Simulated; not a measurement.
# Smallest direct gap on the k points sampled of MgGeN₂ (Pna2₁, No. 33) at several levels of theory

No measured value is used here.

| level (code) | value (eV) |
|---|---|
| LDA | 2.82 |
| PBE+SOC | 2.84 |
| PBEsol+SOC | 2.77 |
| r²SCAN+SOC | 3.34 |
| HSE06+SOC | 4.13 |
| PBE0 | 4.83 |
| G0W0@PBEsol | 4.31 |

Computed values are for a static lattice. Spin–orbit coupling is included only where a level's name says +SOC; with heavier elements it mostly lowers gaps and can invert bands.  G0W0@PBEsol: filled d or f shells below the valence bands can shift G0W0 gaps through exchange with them, which wasn't tested here. Values are at a fixed cell, not relaxed at this level and not confirmed as the measured one. Cutoffs and k meshes differ between the levels. The program's density-functional and Hartree–Fock values are scalar-relativistic unless marked +SOC, with PAW data made under PBE.

The program is a first-principles code.
